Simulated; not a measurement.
Molecular dynamics of BH₈NSi

input.yaml

```yaml
crystal:
  periodic: [false, false, false]
  atoms:
    - { symbol: B, position_ang: [0.200923, 0.341464, 0.491471] }
    - { symbol: "N", position_ang: [-0.140231, -0.465166, 1.800789] }
    - { symbol: H, position_ang: [-0.923899, -1.103352, 1.781149] }
    - { symbol: H, position_ang: [0.622774, -0.767758, 2.39075] }
    - { symbol: H, position_ang: [1.378194, 0.506386, 0.302369] }
    - { symbol: H, position_ang: [-0.511063, 0.09222, -0.446664] }
    - { symbol: Si, position_ang: [-0.365849, 2.4796, 0.732291] }
    - { symbol: H, position_ang: [-1.815346, 2.821906, 0.8578] }
    - { symbol: H, position_ang: [0.374717, 3.308121, 1.731921] }
    - { symbol: H, position_ang: [0.089072, 2.877409, -0.628134] }
    - { symbol: H, position_ang: [-0.368195, 0.882171, 1.63316] }
basis:
  gaussian: { orbitals: "6-31G*" }
hamiltonian:
  xc: r2scan
  dispersion: d4
md:
  timestep: 0.5
  n_steps: 200
  ensemble: nve
  temperature: 100.0
  initial_velocities: maxwell_boltzmann
  seed: 11605
```

Command:

```bash
$ dft run input.yaml --threads 1 --pin off --max-ram 2048MiB --backend cpu --events-out ev --progress --plain --runs-dir out
```

It starts at the highest image of a converged band. Of that band: Neighbouring images differ by up to 1.7 eV, so the band resolves the path poorly. A vibrational analysis at the climbing image gives one clearly imaginary mode, 1366i cm⁻¹: a first-order saddle point.

Output, in part (step lines, the closing report, with atoms numbered from 0):

```
md step     0: t =     0.00 fs  T =   100.0 K  F+E_penalty+E_count = -10169.64974304 eV  E_kin = 0.116334 eV  conserved = -10169.53340905 eV  (26 SCF iters)
md step     1: t =     0.50 fs  T =    97.3 K  F+E_penalty+E_count = -10169.64646232 eV  E_kin = 0.113144 eV  conserved = -10169.53331842 eV  (29 SCF iters)
md step     2: t =     1.00 fs  T =    90.0 K  F+E_penalty+E_count = -10169.63786023 eV  E_kin = 0.104737 eV  conserved = -10169.53312328 eV  (29 SCF iters)
md step     3: t =     1.50 fs  T =    80.8 K  F+E_penalty+E_count = -10169.62694278 eV  E_kin = 0.094047 eV  conserved = -10169.53289530 eV  (30 SCF iters)
md step     4: t =     2.00 fs  T =    72.7 K  F+E_penalty+E_count = -10169.61727268 eV  E_kin = 0.084571 eV  conserved = -10169.53270211 eV  (29 SCF iters)
md step     5: t =     2.50 fs  T =    68.2 K  F+E_penalty+E_count = -10169.61188995 eV  E_kin = 0.079298 eV  conserved = -10169.53259201 eV  (29 SCF iters)
md step     6: t =     3.00 fs  T =    68.7 K  F+E_penalty+E_count = -10169.61253191 eV  E_kin = 0.079945 eV  conserved = -10169.53258712 eV  (29 SCF iters)
md step     7: t =     3.50 fs  T =    74.4 K  F+E_penalty+E_count = -10169.61928654 eV  E_kin = 0.086609 eV  conserved = -10169.53267792 eV  (29 SCF iters)
[... lines left out ...]
Total energy: -10171.32023067 eV, -373.7891241087 hartree
Atom 0 at     0.425199    -1.375010     0.911418 Å, force     0.409536    -0.743280    -0.081021 eV/Å
Atom 1 at     0.321568    -2.297996     1.955186 Å, force    -0.173364     0.677451    -0.040070 eV/Å
Atom 2 at    -0.343619    -3.041664     2.010891 Å, force    -0.257622    -0.595185    -0.395549 eV/Å
Atom 3 at     0.672624    -2.084669     2.863497 Å, force     0.346680     0.242455     0.678555 eV/Å
Atom 4 at     1.093467    -0.401968     1.065856 Å, force     0.046018     0.228400     0.062889 eV/Å
Atom 5 at    -0.003958    -1.709014    -0.146436 Å, force    -0.373426     0.197889    -0.225570 eV/Å
Atom 6 at    -0.675361     4.041354     0.488619 Å, force     1.447794    -0.402238    -0.608384 eV/Å
Atom 7 at    -0.492643     5.242236    -0.352373 Å, force     0.390018     0.060428    -0.216078 eV/Å
Atom 8 at     0.512149     3.682877     1.350380 Å, force    -0.226074     0.209906    -0.345133 eV/Å
Atom 9 at    -1.048611     2.883295    -0.344072 Å, force    -0.031187    -0.174892    -0.149687 eV/Å
Atom 10 at    -1.741761     4.408778     1.314743 Å, force    -1.578372     0.299066     1.320048 eV/Å
Dipole moment:    -0.121502    -0.228043     0.371561 e Å
```

The steps, from the saved trajectory:

```csv
time (fs),T (K),potential energy less start (eV),conserved less start (meV/atom)
0,100,0.000,0.00
3,69,0.037,0.07
6,135,-0.040,0.06
9,307,-0.241,-0.03
12,321,-0.257,0.05
15,540,-0.514,-0.13
18,542,-0.514,0.02
21,633,-0.620,0.08
24,971,-1.014,-0.11
27,1043,-1.096,0.06
30,1217,-1.299,-0.04
33,1221,-1.303,0.05
36,1417,-1.533,-0.01
39,1518,-1.650,-0.06
42,1435,-1.552,0.04
45,1491,-1.619,-0.04
48,1419,-1.534,0.07
51,1542,-1.678,-0.02
54,1559,-1.698,-0.04
57,1473,-1.596,0.07
60,1567,-1.707,-0.04
63,1517,-1.648,0.05
66,1568,-1.708,0.01
69,1582,-1.725,-0.04
72,1541,-1.676,0.06
75,1635,-1.787,-0.07
78,1445,-1.564,0.06
81,1440,-1.558,0.04
84,1498,-1.626,-0.03
87,1540,-1.675,0.04
90,1640,-1.792,-0.06
93,1479,-1.603,0.06
96,1527,-1.660,0.02
99,1585,-1.728,-0.06
```

All steps were run. The conserved energy stayed within 0.15 meV per atom of its start (net change 0.023 meV per atom), so the integration is sound. The kinetic energy rose, since the run started high on the potential surface and went downhill. It ends in pieces (BH4N + H4Si), so much of that is their flight and rotation, not heat. A run of 0.1 ps of so small a system gives no equilibrium averages. The orbitals stay closed-shell, which can raise the energy where a bond breaks towards radicals; this wasn't checked here.

Between its relaxed ends the band would form B1–Si7, N2–H11 and break Si7–H11. These pairs go: B1–Si7 2.22 → 5.54 Å, N2–H11 1.38 → 7.05 Å, Si7–H11 1.83 → 1.40 Å. In the last frame they stand as before the step (other bonds may differ from the relaxed reactants and products). Also parted: B1–H11 1.39 → 6.19 Å. It ends as BH4N + H4Si. Pairs count as bonded within 1.25 times the sum of covalent radii (0.12 Å more for H–H).

Last frame:

```xyz
11
Properties=species:S:1:pos:R:3
B 0.425 -1.375 0.911
N 0.322 -2.298 1.955
H -0.344 -3.042 2.011
H 0.673 -2.085 2.864
H 1.093 -0.402 1.066
H -0.004 -1.709 -0.146
Si -0.675 4.041 0.489
H -0.493 5.242 -0.352
H 0.512 3.683 1.350
H -1.049 2.883 -0.344
H -1.742 4.409 1.315
```

The run took 3.9 min on 1 thread of AMD EPYC 9R45 96-Core Processor (Zen 5) (shared host), peak memory 0.15 GiB.
